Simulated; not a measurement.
Geometry optimisation, RKS PBE0/def2-SVP.

input.yaml

```yaml
crystal:
  periodic: [false, false, false]
  atoms:
    - { symbol: F, position_ang: [0.0426, -0.3304, 1.6655] }
    - { symbol: C, position_ang: [-0.028, 0.6561, 0.6938] }
    - { symbol: C, position_ang: [-0.6617, 0.4565, -0.4918] }
    - { symbol: Cl, position_ang: [-1.2059, -1.0383, -0.9489] }
    - { symbol: "N", position_ang: [0.7332, 0.5439, -0.4569] }
    - { symbol: H, position_ang: [1.1619, -0.3518, -0.5079] }
basis:
  gaussian: { orbitals: def2-SVP }
hamiltonian:
  xc: pbe0
relax:
  f_tol: 0.02
  max_steps: 50
```

Run as:

```bash
$ dft run input.yaml --threads 1 --pin off --max-ram 2048MiB --backend cpu --events-out ev --progress --plain --runs-dir out
```

Q: Where does it end, and by what steps?

A: The run converged. After 16 steps the energy has fallen by 2.031 eV; Cl4 moved furthest, 0.80 Å.

```tsv
step	energy less start (eV)	largest force component (eV/Å)	accepted
0	0.0000	4.405	yes
1	-0.8231	2.317	yes
2	-1.2751	1.078	yes
3	-1.5173	1.137	yes
4	-1.6254	4.124	yes
5	-1.7209	2.722	yes
6	-1.9079	1.148	yes
7	-1.9678	0.870	yes
8	-1.7756	3.443	no
9	-2.0068	0.387	yes
10	-2.0079	0.610	yes
11	-2.0268	0.159	yes
12	-2.0277	0.233	yes
13	-2.0302	0.079	yes
14	-2.0306	0.081	yes
15	-2.0309	0.025	yes
16	-2.0310	0.013	yes
```

```xyz
6
Properties=species:S:1:pos:R:3
F 0.089 0.290 1.997
C 0.025 0.099 0.721
C -0.555 -0.289 -0.351
Cl -1.794 -0.705 -1.380
N 0.742 0.585 -0.420
H 1.535 -0.045 -0.614
```

The run took 69 s on 1 thread of Intel(R) Xeon(R) CPU @ 2.80GHz (Skylake/Cascade Lake), on a shared host, peak memory 0.16 GiB.
